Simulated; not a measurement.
C₄H₃Cl (`ClC=C1C=C1`) at its PBE0-D4/def2-TZVP geometry, where that method's forces vanish. Charge 0, multiplicity 1.

```xyz
8

Cl    0.7464   -0.5678   -2.5388
C     0.5884   -0.9571   -0.8562
C     0.0485   -0.1093   -0.0029
C    -0.3797    0.2834    1.3041
C    -0.5652    1.1390    0.3276
H     0.9632   -1.9310   -0.5816
H    -0.4784    0.0431    2.3498
H    -0.9234    2.0998   -0.0020
```

(1) What forces (eV/Å) does PBE-D4/def2-TZVPP give on these atoms? (Estimate.)

Answers

(1) Computed: 
```
Cl1  0.045  0.053 -0.350
C2   0.106 -0.190 -0.118
C3   0.069 -0.126 -0.066
C4  -0.014 -0.226  0.580
C5  -0.187  0.546 -0.274
H6   0.089 -0.227  0.056
H7  -0.026 -0.048  0.241
H8  -0.082  0.218 -0.068
```

Wall times of runs on this molecule (8 atoms): PBE-D4/def2-TZVPP single point, 2.5 s; PBE0-D4/def2-TZVP vibrational analysis, 2 min. They ran on 2 threads of Arm Neoverse V2. The hosts were shared, and the program was a development build.
